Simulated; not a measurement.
## Energy of Te in a hypothetical β-Sn-type cell (space group No. 141) less that of trigonal Te, by level of theory

No measured value is used here.

```
level (code)         value (meV/atom)
-------------------  ----------------
PBE                      216
PBEsol                   188
PBE-D3(BJ)               [?]
```

Complete the blanks.


- PBE-D3(BJ), value (meV/atom): 186

Each level is taken at its own relaxed cell. The program's density-functional and Hartree–Fock values are scalar-relativistic unless marked +SOC, with PAW data made under PBE.
